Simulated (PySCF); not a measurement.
Here is a job for PySCF.
```python
from pyscf import gto, scf, dft

mol = gto.M(
    atom='''
O    -0.000000   -0.000000   -0.978003
S     0.000000    0.000000    0.489001
''',
    basis='def2-svp',
    charge=0,
    spin=2,
    verbose=5,
)

mf = dft.ROKS(mol)
mf.xc = 'pbe0'
mf.kernel()
```

What does this run give for the dipole moment, number of basis functions, nuclear repulsion energy, total energy, Mulliken (on the basis functions themselves) charges in atom order, <S^2>?


```
Quantity                                                                        Value
------------------------------------------------------------------  -----------------
dipole moment                                                                  1.66 D
number of basis functions                                                          32
nuclear repulsion energy                                                   46.1721 Eh
total energy                                                             -472.9463 Eh
Mulliken (on the basis functions themselves) charges in atom order  O1 -0.33, S2 0.33
<S^2>                                                                           2.000
```

These values belong to the state on which the SCF converged, which isn't shown to be the lowest.
